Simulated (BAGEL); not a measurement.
**BNH3F (SMILES NBF) at B3LYP/def2-TZVP (density fitting with qzvpp-jkfit)**

Aim: the energy change on altering one bond length of BNH3F at B3LYP/def2-TZVP (density fitting with qzvpp-jkfit), from 2 runs. 

The results are computed with BAGEL 1.2.2.

## 1. Starting point

The species is BNH3F (6 atoms), meant as a singlet with charge 0. As SMILES, `NBF`. Geometry: relaxed at PBE0-D4/def2-TZVP.

Bond lengths: N1–B2 1.389 Å, B2–F3 1.337 Å, N1–H4 1.004 Å, N1–H5 1.006 Å, B2–H6 1.196 Å. Angles: N1–B2–F3 119.2°, N1–B2–H6 121.8°, F3–B2–H6 119.0°, B2–N1–H4 122.4°, B2–N1–H5 122.9°, H4–N1–H5 114.6°.

## 2. The energy at B3LYP/def2-TZVP (density fitting with qzvpp-jkfit)

input.json reads:

```json
{ "bagel": [

{
  "title": "molecule",
  "basis": "def2-tzvp.json",
  "df_basis": "qzvpp-jkfit",
  "angstrom": true,
  "geometry": [
    { "atom": "N", "xyz": [   -0.426400,    0.101100,   -0.582100 ] },
    { "atom": "B", "xyz": [    0.415700,   -0.151700,    0.493800 ] },
    { "atom": "F", "xyz": [    0.446700,    0.710400,    1.515900 ] },
    { "atom": "H", "xyz": [   -0.487800,   -0.513300,   -1.373400 ] },
    { "atom": "H", "xyz": [   -1.022000,    0.910700,   -0.632200 ] },
    { "atom": "H", "xyz": [    1.115700,   -1.121200,    0.531800 ] }
  ]
},
{ "title": "ks", "xc_func": "b3lyp" },
{ "title": "print", "file": "orbitals.molden", "orbitals": true }

]}
```

The basis set def2-TZVP is read from a file made from the Basis Set Exchange's data (not shown).

On the command line:

```bash
$ BAGEL_NUM_THREADS=1 BAGEL input.json > input.out
```

Standard output:

```text
* using 1 threads per process

  ===============================================================
  ===============================================================

  *** Geometry ***

  { "atom" : "N", "xyz" : [     -0.805779,      0.191051,     -1.100010 ] },
  { "atom" : "B", "xyz" : [      0.785559,     -0.286671,      0.933147 ] },
  { "atom" : "F", "xyz" : [      0.844141,      1.342461,      2.864636 ] },
  { "atom" : "H", "xyz" : [     -0.921808,     -0.969996,     -2.595350 ] },
  { "atom" : "H", "xyz" : [     -1.931300,      1.720974,     -1.194685 ] },
  { "atom" : "H", "xyz" : [      2.108367,     -2.118761,      1.004956 ] },

  Number of auxiliary basis functions:      283

  Since a DF basis is specified, we compute 2- and 3-index integrals:
    o Being stored without compression. Storage requirement is 0.028 GB

  Number of basis functions:      111
  Number of electrons      :       24

    * METHOD: MOLECULE                             0.11

  *** Kohn-Sham DFT ***

    * Removing 9520 points whose weight is below 1.00e-10
    * Grid points: 79916

  === Nuclear Repulsion ===
    65.1806223695

       - DIIS with orbital gradients will be used.

  === KS iteration (b3lyp / def2-tzvp.json) ===
      0       -154.16655854          0.17859654           0.26
      1       -147.32071474          0.15332846           0.25
      2       -164.55904401          0.15622282           0.25
      3       -178.79175317          0.07094682           0.25
      4       -180.87054405          0.04146520           0.25
      5       -181.06880953          0.03131289           0.25
      6       -181.36714184          0.01432722           0.25
      7       -181.43037284          0.00542160           0.25
      8       -181.43922478          0.00085708           0.25
      9       -181.43946333          0.00018213           0.25
     10       -181.43947322          0.00003249           0.25
     11       -181.43947341          0.00001798           0.25
     12       -181.43947350          0.00000279           0.25
     13       -181.43947350          0.00000098           0.24
     14       -181.43947350          0.00000021           0.25
     15       -181.43947350          0.00000003           0.25
     16       -181.43947350          0.00000001           0.24
    * SCF iteration converged.

    * Permanent dipole moment:
           (    0.440122,     0.110699,     0.835919) a.u.

    * METHOD: KS                                   4.67

    * METHOD: PRINT                                0.03

  ===============================================================
```

Wall time 5.1 s (1 thread of Arm Neoverse V1, shared host); peak memory 0.4 GiB.

## 3. The distorted shape

dft.json reads:

```json
{ "bagel": [

{
  "title": "molecule",
  "basis": "def2-tzvp.json",
  "df_basis": "qzvpp-jkfit",
  "angstrom": "true",
  "geometry": [
    { "atom": "N", "xyz": [   -0.435699,   -0.157510,   -0.888707 ] },
    { "atom": "B", "xyz": [    0.406401,   -0.410310,    0.187193 ] },
    { "atom": "F", "xyz": [    0.446700,    0.710400,    1.515900 ] },
    { "atom": "H", "xyz": [   -0.497099,   -0.771910,   -1.680007 ] },
    { "atom": "H", "xyz": [   -1.031299,    0.652090,   -0.938807 ] },
    { "atom": "H", "xyz": [    1.106401,   -1.379810,    0.225193 ] }
  ]
},
{ "title": "ks", "xc_func": "b3lyp" },
{ "title": "print", "file": "orbitals.molden", "orbitals": "true" }

]}
```

The basis set def2-TZVP is read from a file made from the Basis Set Exchange's data (not shown).

On the command line:

```bash
$ BAGEL_NUM_THREADS=1 BAGEL dft.json > dft.out
```

Standard output:

```text
* using 1 threads per process

  ===============================================================
  ===============================================================

  *** Geometry ***

  { "atom" : "N", "xyz" : [     -0.823352,     -0.297651,     -1.679413 ] },
  { "atom" : "B", "xyz" : [      0.767987,     -0.775374,      0.353744 ] },
  { "atom" : "F", "xyz" : [      0.844141,      1.342461,      2.864636 ] },
  { "atom" : "H", "xyz" : [     -0.939381,     -1.458698,     -3.174753 ] },
  { "atom" : "H", "xyz" : [     -1.948873,      1.232272,     -1.774088 ] },
  { "atom" : "H", "xyz" : [      2.090795,     -2.607463,      0.425553 ] },

  Number of auxiliary basis functions:      283

  Since a DF basis is specified, we compute 2- and 3-index integrals:
    o Being stored without compression. Storage requirement is 0.028 GB

  Number of basis functions:      111
  Number of electrons      :       24

    * METHOD: MOLECULE                             0.11

  *** Kohn-Sham DFT ***

    * Removing 9014 points whose weight is below 1.00e-10
    * Grid points: 80422

  === Nuclear Repulsion ===
    58.6091313325

       - DIIS with orbital gradients will be used.

  === KS iteration (b3lyp / def2-tzvp.json) ===
      0       -154.26659272          0.16944524           0.26
      1       -148.15478163          0.15429125           0.25
      2       -164.04485017          0.14972020           0.25
      3       -178.89438585          0.05101759           0.25
      4       -180.97008607          0.03583033           0.25
      5       -181.18265652          0.02190588           0.25
      6       -181.37708038          0.00457751           0.25
      7       -181.38026932          0.00293475           0.25
      8       -181.38335489          0.00064068           0.25
      9       -181.38349105          0.00012733           0.25
     10       -181.38349403          0.00009387           0.25
     11       -181.38349656          0.00000674           0.25
     12       -181.38349657          0.00000046           0.25
     13       -181.38349657          0.00000026           0.25
     14       -181.38349657          0.00000010           0.25
     15       -181.38349657          0.00000002           0.25
     16       -181.38349657          0.00000000           0.25
    * SCF iteration converged.

    * Permanent dipole moment:
           (    0.538713,     0.564143,     1.506526) a.u.

    * METHOD: KS                                   4.71

    * METHOD: PRINT                                0.03

  ===============================================================
```

It took 5.1 s on 1 thread of Arm Neoverse V1, shared host; peak memory 0.41 GiB.

## 4. Summary of results

At B3LYP/def2-TZVP (density fitting with qzvpp-jkfit):

| quantity | value |
| --- | --- |
| first shape: total energy | -181.43947 Eh |
| first shape: dipole moment | 2.42 D |
| first shape: HOMO energy | -8.32 eV |
| first shape: LUMO energy | 0.63 eV |
| first shape: HOMO–LUMO gap | 8.95 eV |
| distorted shape: total energy | -181.38350 Eh |
| distorted shape: dipole moment | 4.31 D |
| distorted shape: HOMO energy | -8.98 eV |
| distorted shape: LUMO energy | -0.40 eV |
| distorted shape: HOMO–LUMO gap | 8.58 eV |
| energy change with the B2–F3 bond stretched from 1.337 to 1.739 Å | 1.523 eV |

What this shows: With the B2–F3 bond stretched from 1.337 to 1.739 Å the energy rises by 1.52 eV (147 kJ/mol). The first shape isn't relaxed at this level, so the change isn't measured from a minimum.
